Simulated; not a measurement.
Nudged elastic band run: BFH3N

Input:

```yaml
crystal:
  periodic: [false, false, false]
  atoms:
    - { symbol: B, position_ang: [0.455438, 0.020554, 0.120285] }
    - { symbol: "N", position_ang: [0.728052, -0.015916, 1.480025] }
    - { symbol: H, position_ang: [0.014419, -0.132079, 2.169944] }
    - { symbol: H, position_ang: [1.651488, 0.072217, 1.845474] }
    - { symbol: H, position_ang: [1.316904, 0.162189, -0.698462] }
    - { symbol: F, position_ang: [-0.8157, -0.106965, -0.294666] }
basis:
  gaussian: { orbitals: cc-pVDZ }
hamiltonian:
  xc: hf
neb:
  order_check: false
  images: 5
  f_tol: 0.05
  max_iterations: 60
  spring: 0.5
  final_atoms:
    - { symbol: B, position_ang: [-0.51797951, -0.12337655, -1.22213398] }
    - { symbol: "N", position_ang: [1.11782132, 0.14893054, 1.3815372] }
    - { symbol: H, position_ang: [0.73130384, 0.63546694, 2.17482905] }
    - { symbol: H, position_ang: [1.54296685, -0.68930646, 1.74480344] }
    - { symbol: H, position_ang: [1.87172668, 0.7217787, 1.0370285] }
    - { symbol: F, position_ang: [-1.39523819, -0.69349317, -0.49346422] }
  initial_path:
    images:
      - { positions_ang: [[0.455438, 0.020554, 0.120285], [0.728052, -0.015916, 1.480025], [0.014419, -0.132079, 2.169944], [1.651488, 0.072217, 1.845474], [1.316904, 0.162189, -0.698462], [-0.8157, -0.106965, -0.294666]] }
      - { positions_ang: [[0.30324973, 0.01306246, 0.08046351], [0.83054725, -0.01007954, 1.45691681], [0.06268278, -0.17735106, 2.09420707], [1.73879752, 0.13948547, 1.87653681], [1.34085421, 0.10729538, -0.46991207], [-0.92553049, -0.07241272, -0.41561214]] }
      - { positions_ang: [[0.15106146, 0.00557092, 0.04064201], [0.9330425, -0.00424308, 1.43380863], [0.11094656, -0.22262311, 2.01847015], [1.82610705, 0.20675395, 1.90759963], [1.36480442, 0.05240176, -0.24136213], [-1.03536098, -0.03786043, -0.53655828]] }
      - { positions_ang: [[-0.0011268, -0.00192063, 0.00082052], [1.03553774, 0.00159339, 1.41070044], [0.15921034, -0.26789517, 1.94273322], [1.91341657, 0.27402242, 1.93866244], [1.38875463, -0.00249187, -0.0128122], [-1.14519147, -0.00330815, -0.65750442]] }
      - { positions_ang: [[-0.17341104, -0.04240593, -0.40683098], [1.0629656, 0.05070577, 1.40097936], [0.34990817, 0.03322553, 2.0200985], [1.78993333, -0.0470872, 1.87404277], [1.54974531, 0.23893165, 0.3371347], [-1.22854038, -0.23336982, -0.60282435]] }
      - { positions_ang: [[-0.34569527, -0.08289124, -0.81448248], [1.09039346, 0.09981815, 1.39125828], [0.54060601, 0.33434623, 2.09746378], [1.66645009, -0.36819683, 1.80942311], [1.710736, 0.48035518, 0.6870816], [-1.31188928, -0.46343149, -0.54814428]] }
      - { positions_ang: [[-0.51797951, -0.12337655, -1.22213398], [1.11782132, 0.14893054, 1.3815372], [0.73130384, 0.63546694, 2.17482905], [1.54296685, -0.68930646, 1.74480344], [1.87172668, 0.7217787, 1.0370285], [-1.39523819, -0.69349317, -0.49346422]] }
```

Command:

```bash
$ dft run input.yaml --threads 1 --pin off --max-ram 2048MiB --backend cpu --events-out ev --progress --plain --runs-dir out
```

Output, in part (warnings, iteration lines, the closing report on the highest movable image, with atoms numbered from 0):

```
NEB end point (image 0): max|allowed force component| = 2.616e-3 eV/Å (the criterion of neb.relax_end_points is 1.000e-2)
NEB end point (image 6): max|allowed force component| = 4.030e-3 eV/Å (the criterion of neb.relax_end_points is 1.000e-2)
NEB iter   1: max|band force component| = 1.969e1 eV/Å  barrier→ = 8.7937 eV  barrier← = 5.3965 eV  Δτ_max = 0.2000 Å  (191 SCF iters)
NEB iter   2: max|band force component| = 4.591e0 eV/Å  barrier→ = 5.6767 eV  barrier← = 2.2794 eV  Δτ_max = 0.2000 Å  (133 SCF iters)
NEB iter   3: max|band force component| = 1.693e0 eV/Å  barrier→ = 4.8382 eV  barrier← = 1.4410 eV  Δτ_max = 0.2000 Å  (138 SCF iters)
NEB iter   4: max|band force component| = 1.350e0 eV/Å  barrier→ = 5.5810 eV  barrier← = 2.1838 eV  Δτ_max = 0.2000 Å  (139 SCF iters)
NEB iter   5: max|band force component| = 1.235e0 eV/Å  barrier→ = 5.7957 eV  barrier← = 2.3985 eV  Δτ_max = 0.2000 Å  (136 SCF iters)
NEB iter   6: max|band force component| = 2.210e0 eV/Å  barrier→ = 5.9993 eV  barrier← = 2.6021 eV  Δτ_max = 0.1003 Å  (139 SCF iters)
NEB iter   7: max|band force component| = 2.015e0 eV/Å  barrier→ = 5.6887 eV  barrier← = 2.2915 eV  Δτ_max = 0.1003 Å  (125 SCF iters)
NEB iter   8: max|band force component| = 1.502e0 eV/Å  barrier→ = 5.4652 eV  barrier← = 2.0680 eV  Δτ_max = 0.0499 Å  (135 SCF iters)
NEB iter   9: max|band force component| = 1.224e0 eV/Å  barrier→ = 5.2954 eV  barrier← = 1.8982 eV  Δτ_max = 0.0499 Å  (116 SCF iters)
NEB iter  10: max|band force component| = 1.519e0 eV/Å  barrier→ = 5.2116 eV  barrier← = 1.8144 eV  Δτ_max = 0.0994 Å  (125 SCF iters)
NEB iter  11: max|band force component| = 9.925e-1 eV/Å  barrier→ = 5.0168 eV  barrier← = 1.6196 eV  Δτ_max = 0.1915 Å  (137 SCF iters)
NEB iter  12: max|band force component| = 1.661e0 eV/Å  barrier→ = 4.4343 eV  barrier← = 1.0371 eV  Δτ_max = 0.1005 Å  (135 SCF iters)
NEB iter  13: max|band force component| = 6.104e-1 eV/Å  barrier→ = 4.2871 eV  barrier← = 0.8899 eV  Δτ_max = 0.0914 Å  (145 SCF iters)
NEB iter  14: max|band force component| = 5.134e-1 eV/Å  barrier→ = 4.5470 eV  barrier← = 1.1498 eV  Δτ_max = 0.0240 Å  (121 SCF iters)
NEB iter  15: max|band force component| = 4.172e0 eV/Å  barrier→ = 4.6208 eV  barrier← = 1.2236 eV  CI = image 2  Δτ_max = 0.1858 Å  (114 SCF iters)
NEB iter  16: max|band force component| = 3.991e0 eV/Å  barrier→ = 4.6417 eV  barrier← = 1.2445 eV  CI = image 2  Δτ_max = 0.1829 Å  (123 SCF iters)
NEB iter  17: max|band force component| = 1.487e0 eV/Å  barrier→ = 5.5386 eV  barrier← = 2.1414 eV  CI = image 2  Δτ_max = 0.1846 Å  (125 SCF iters)
NEB iter  18: max|band force component| = 1.048e0 eV/Å  barrier→ = 5.4642 eV  barrier← = 2.0670 eV  CI = image 2  Δτ_max = 0.0607 Å  (124 SCF iters)
NEB iter  19: max|band force component| = 7.250e-1 eV/Å  barrier→ = 5.3507 eV  barrier← = 1.9535 eV  CI = image 2  Δτ_max = 0.0963 Å  (119 SCF iters)
NEB iter  20: max|band force component| = 5.145e-1 eV/Å  barrier→ = 5.3327 eV  barrier← = 1.9354 eV  CI = image 2  Δτ_max = 0.0462 Å  (121 SCF iters)
NEB iter  21: max|band force component| = 1.026e-1 eV/Å  barrier→ = 5.3067 eV  barrier← = 1.9095 eV  CI = image 2  Δτ_max = 0.0357 Å  (114 SCF iters)
NEB iter  22: max|band force component| = 1.158e-1 eV/Å  barrier→ = 5.3047 eV  barrier← = 1.9075 eV  CI = image 2  Δτ_max = 0.0184 Å  (114 SCF iters)
NEB iter  23: max|band force component| = 7.532e-2 eV/Å  barrier→ = 5.3039 eV  barrier← = 1.9067 eV  CI = image 2  Δτ_max = 0.0119 Å  (115 SCF iters)
NEB iter  24: max|band force component| = 3.805e-2 eV/Å  barrier→ = 5.3039 eV  barrier← = 1.9066 eV  CI = image 2  Δτ_max = 0.0000 Å  (255 SCF iters)
Total energy: -4904.50951198 eV, -180.2374001693 hartree
Atom 0 at     0.372668    -0.350187    -0.159355 Å, force    -0.003179     0.003830    -0.017220 eV/Å
Atom 1 at     0.801950     0.046627     1.236638 Å, force    -0.005637     0.007776     0.029785 eV/Å
Atom 2 at     0.178056     0.403101     1.958337 Å, force     0.002877    -0.002902     0.002566 eV/Å
Atom 3 at     1.639439    -0.378120     1.593175 Å, force     0.001212    -0.002047     0.000598 eV/Å
Atom 4 at     1.322982     0.599784     0.242788 Å, force     0.001250    -0.003946    -0.014662 eV/Å
Atom 5 at    -0.964494    -0.321206    -0.248984 Å, force     0.003477    -0.002711    -0.001067 eV/Å
Dipole moment:     0.289188     0.208377     0.867451 e Å
```

It converged. Neighbouring images differ by up to 4.2 eV, so the band resolves the path poorly. Another band between the same ends (5 images) ends at a top of the same energy, where a vibrational analysis finds 1 clearly imaginary mode. The orbitals stay closed-shell, which can raise the energy where a bond breaks towards radicals; this wasn't checked here.

Final band (atoms are numbered from 1 in the order of the input):

```json
{"image": "0", "path coordinate (Å)": "0.00", "energy (kJ/mol)": "0.0", "B1–N2 (Å)": "1.39", "B1–H5 (Å)": "1.20", "N2–H5 (Å)": "2.26"}
{"image": "1", "path coordinate (Å)": "0.79", "energy (kJ/mol)": "109.2", "B1–N2 (Å)": "1.38", "B1–H5 (Å)": "1.18", "N2–H5 (Å)": "1.97"}
{"image": "2", "path coordinate (Å)": "1.59", "energy (kJ/mol)": "511.7", "B1–N2 (Å)": "1.51", "B1–H5 (Å)": "1.40", "N2–H5 (Å)": "1.25"}
{"image": "3", "path coordinate (Å)": "2.26", "energy (kJ/mol)": "369.0", "B1–N2 (Å)": "1.92", "B1–H5 (Å)": "2.15", "N2–H5 (Å)": "1.01"}
{"image": "4", "path coordinate (Å)": "2.93", "energy (kJ/mol)": "334.2", "B1–N2 (Å)": "2.55", "B1–H5 (Å)": "2.90", "N2–H5 (Å)": "1.01"}
{"image": "5", "path coordinate (Å)": "3.60", "energy (kJ/mol)": "327.8", "B1–N2 (Å)": "3.07", "B1–H5 (Å)": "3.47", "N2–H5 (Å)": "1.01"}
{"image": "6", "path coordinate (Å)": "4.28", "energy (kJ/mol)": "327.8", "B1–N2 (Å)": "3.09", "B1–H5 (Å)": "3.40", "N2–H5 (Å)": "1.01"}
```

Time of the run: 55 s on 1 thread of Arm Neoverse V1, on a shared host, peak memory 0.091 GiB.
